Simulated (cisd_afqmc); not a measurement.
Input (AFQMC/CISD/cc-pVTZ; cisd_afqmc is a phaseless AFQMC code with CISD trial states that reads the integrals written by the unnamed code):

Unnamed-code input:
```python
import cisd_afqmc

open("ham.yaml", "w").write("""\
crystal:
  periodic: [false, false, false]
  atoms:
    - {symbol: N, position_ang: [0.08645555, -0.07082188, 0.09323360]}
    - {symbol: H, position_ang: [-0.28364501, -0.38162293, -0.82206826]}
    - {symbol: H, position_ang: [-0.32154381, 0.87737609, 0.16943304]}
basis:
  gaussian:
    orbitals: cc-pVTZ
magnetization: {spin_polarized: true, initial_magnetization: 1}
correlation: {method: ccsd, electrons: outside_noble_gas, hamiltonian_folder: ham}
""")
rep = cisd_afqmc.dft("ham.yaml")
e_ccsd = rep["correlation"]["coupled_cluster"]["energy"]["hartree"]
out = cisd_afqmc.run("ham", e_ccsd, trial="CISD", walkers=2000, populations=1, threads=12, dt=0.005, steps=40, early=24, settle=10, least=100,
    cut=5e-5, rank_cut=2e-4, target=0.0004, seconds=1000, seed=4, memory=62639, gpu=True)
```

Output:

```
orbitals 57, occupied [4, 3], factors 265 of 338, rank of the doubles 197 of 374
E(HF) = -55.585238
E(CCSD) on the cut factors = -55.787813, shift to the whole factors -0.000008
Energy of the trial state on the determinant = -55.787766
  tau behind 7.2 of longer steps, mean of the populations' last blocks
   2.0  -55.79407
   4.0  -55.79380
   6.0  -55.79414
   8.0  -55.79394
  10.0  -55.79373
  12.0  -55.79406
  14.0  -55.79409
  16.0  -55.79364
  18.0  -55.79398
  20.0  -55.79390
  22.0  -55.79389
blocks 100 (0 outliers left out), error by blocks joined: 1: 0.00004, 2: 0.00005, 4: 0.00005, 8: 0.00006
E(AFQMC/CISD) = -55.79392 +/- 0.00006
```

The error still grows at the longest joins of blocks, or few joins were possible, so the printed bar may be too narrow.
